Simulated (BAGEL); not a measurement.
# NaNH2 (SMILES [NH2][Na]): CASPT2(8,10)/6-31G(d) (density fitting with qzvpp-jkfit, spherical functions)

What is the vertical ionisation energy of NaNH2 at CASPT2(8,10)/6-31G* (density fitting with qzvpp-jkfit, spherical functions)? 

The calculation is run with BAGEL 1.2.2.

### 1 The structure to begin with

NaNH2: 4 atoms, total charge 0, spin state singlet. SMILES: `[NH2][Na]`. The coordinates come from a PBE0-D4/def2-TZVP relaxation.

Bond lengths: N1–Na2 2.077 Å, N1–H3 1.014 Å, N1–H4 1.014 Å. Angles: Na2–N1–H3 126.9°, Na2–N1–H4 126.9°, H3–N1–H4 104.6°.

### 2 A single-point energy at CASPT2(8,10)/6-31G(d) (density fitting with qzvpp-jkfit, spherical functions)

File calc.json:

```json
{ "bagel" : [

{
  "title" : "molecule",
  "basis" : "6-31gs.json",
  "df_basis" : "qzvpp-jkfit",
  "angstrom" : "true",
  "geometry" : [
    { "atom" : "N", "xyz" : [   -0.188600,    0.052300,   -0.066200 ] },
    { "atom" : "Na", "xyz" : [    1.635800,   -0.199800,    0.892900 ] },
    { "atom" : "H", "xyz" : [   -1.024500,   -0.509200,    0.056500 ] },
    { "atom" : "H", "xyz" : [   -0.367200,    0.596400,   -0.903600 ] }
  ]
},
{ "title" : "hf" },
{ "title" : "casscf", "nstate" : 1, "nact" : 10, "nclosed" : 6, "maxiter" : 200, "natocc" : "true" },
{ "title" : "print", "file" : "orbitals.molden", "orbitals" : "true" },
{ "title" : "smith", "method" : "caspt2", "ms" : "true", "xms" : "true", "sssr" : "true", "shift" : 0.0, "ncore" : 2 }

]}
```

The basis set 6-31G* is read from a file made from the Basis Set Exchange's data (not shown).

On the command line:

```bash
$ BAGEL_NUM_THREADS=1 BAGEL calc.json > calc.out
```

Output:

```text
* using 1 threads per process

  ===============================================================
  ===============================================================

  *** Geometry ***

  { "atom" : "N", "xyz" : [     -0.356402,      0.098833,     -0.125100 ] },
  { "atom" : "Na", "xyz" : [      3.091214,     -0.377567,      1.687336 ] },
  { "atom" : "H", "xyz" : [     -1.936024,     -0.962249,      0.106770 ] },
  { "atom" : "H", "xyz" : [     -0.693907,      1.127033,     -1.707557 ] },

  Number of auxiliary basis functions:      225

  Since a DF basis is specified, we compute 2- and 3-index integrals:
    o Being stored without compression. Storage requirement is 0.002 GB

  Number of basis functions:       36
  Number of electrons      :       20

    * METHOD: MOLECULE                             0.04

  *** RHF ***

  === Nuclear Repulsion ===
    31.4044418498

[... 8 lines left out ...]
    * SCF iteration converged.
[... 1 line left out ...]
    * Permanent dipole moment:
[... 22 lines left out ...]
    * Second-order optimization converged. *
[... 11 lines left out ...]
     * ci vector, state   0, <S^2> = 0.0000
       2222......    -0.9715118653
       22.2.2....     0.0638729646
       2.222.....     0.0582474042

    * METHOD: CASSCF                             129.68

    * METHOD: PRINT                                0.00

  === SMITH program ===

    * freezing 2 orbitals

    * Approximate memory requirement for SMITH calulation per MPI process:
      o Storage requirement for T-amplitude, lambda, and residual is 0.00 GB
      o Storage requirement for MO integrals is 0.00 GB
    * Calculating and saving rdm4f

    * Zeroth order energy : state  0       -3.9842032066

    * CASPT2 iteration is performed using redundant basis

      ---- iteration ----

        0    -0.05461634     0.00732104      0.25
        1    -0.05568068     0.00127983      0.25
        2    -0.05574897     0.00032819      0.25
[... 4 lines of this table left out ...]
        7    -0.05575651     0.00000060      0.25

      -------------------

    * CASPT2 energy : state  0     -217.6050915212
        reference weight              0.9848682630

    * METHOD: SMITH                               14.29

  ===============================================================
```

Wall time 2.4 min (1 thread of Arm Neoverse V1, shared host); peak memory 5.1 GiB.

### 3 The doublet cation at the same level

File caspt2.json:

```json
{ "bagel" : [

{
  "title" : "molecule",
  "basis" : "6-31gs.json",
  "df_basis" : "qzvpp-jkfit",
  "angstrom" : "true",
  "geometry" : [
    { "atom" : "N", "xyz" : [   -0.188600,    0.052300,   -0.066200 ] },
    { "atom" : "Na", "xyz" : [    1.635800,   -0.199800,    0.892900 ] },
    { "atom" : "H", "xyz" : [   -1.024500,   -0.509200,    0.056500 ] },
    { "atom" : "H", "xyz" : [   -0.367200,    0.596400,   -0.903600 ] }
  ]
},
{
  "title" : "hf",
  "charge" : 2
},
{
  "title" : "casscf",
  "nstate" : 1,
  "nact" : 10,
  "nclosed" : 6,
  "charge" : 1,
  "nspin" : 1,
  "maxiter" : 200,
  "natocc" : "true"
},
{
  "title" : "print",
  "file" : "orbitals.molden",
  "orbitals" : "true"
},
{
  "title" : "smith",
  "method" : "caspt2",
  "ms" : "true",
  "xms" : "true",
  "sssr" : "true",
  "shift" : 0.0,
  "ncore" : 2
}

]}
```

The basis set 6-31G* is read from a file made from the Basis Set Exchange's data (not shown).

On the command line:

```bash
$ BAGEL_NUM_THREADS=1 BAGEL caspt2.json > caspt2.out
```

Output:

```text
* using 1 threads per process

  ===============================================================
  ===============================================================

  *** Geometry ***

  { "atom" : "N", "xyz" : [     -0.356402,      0.098833,     -0.125100 ] },
  { "atom" : "Na", "xyz" : [      3.091214,     -0.377567,      1.687336 ] },
  { "atom" : "H", "xyz" : [     -1.936024,     -0.962249,      0.106770 ] },
  { "atom" : "H", "xyz" : [     -0.693907,      1.127033,     -1.707557 ] },

  Number of auxiliary basis functions:      225

  Since a DF basis is specified, we compute 2- and 3-index integrals:
    o Being stored without compression. Storage requirement is 0.002 GB

  Number of basis functions:       36
  Number of electrons      :       20

    * METHOD: MOLECULE                             0.04

  *** RHF ***

  === Nuclear Repulsion ===
    31.4044418498

[... 8 lines left out ...]
    * SCF iteration converged.
[... 1 line left out ...]
    * Permanent dipole moment:
[... 22 lines left out ...]
    * Second-order optimization converged. *
[... 11 lines left out ...]
     * ci vector, state   0, <S^2> = 0.7500
       222a......    -0.9784292392
       22.a2.....    -0.0666604239

    * METHOD: CASSCF                              26.68

    * METHOD: PRINT                                0.00

  === SMITH program ===

    * freezing 2 orbitals

    * Approximate memory requirement for SMITH calulation per MPI process:
      o Storage requirement for T-amplitude, lambda, and residual is 0.00 GB
      o Storage requirement for MO integrals is 0.00 GB
    * Calculating and saving rdm4f

    * Zeroth order energy : state  0       -6.0785636710

    * CASPT2 iteration is performed using redundant basis

      ---- iteration ----

        0    -0.04552758     0.00518129      0.25
        1    -0.04603418     0.00069862      0.25
        2    -0.04604893     0.00011635      0.25
        3    -0.04604929     0.00002123      0.24
        4    -0.04604931     0.00000438      0.25
        5    -0.04604931     0.00000075      0.25

      -------------------

    * CASPT2 energy : state  0     -217.4032637315
        reference weight              0.9880397716

    * METHOD: SMITH                               10.85

  ===============================================================
```

Wall time 38 s (1 thread of Arm Neoverse V1, shared host); peak memory 3 GiB.

### 4 What came out

At CASPT2(8,10)/6-31G* (density fitting with qzvpp-jkfit, spherical functions), 2 core orbitals frozen:

| quantity | value |
| --- | --- |
| singlet NaNH2: total energy | -217.60509 Eh |
| doublet cation: total energy | -217.40326 Eh |
| vertical ionisation energy (to the doublet cation) | 5.492 eV |

Removing an electron at fixed nuclei costs 5.49 eV (127 kcal/mol).
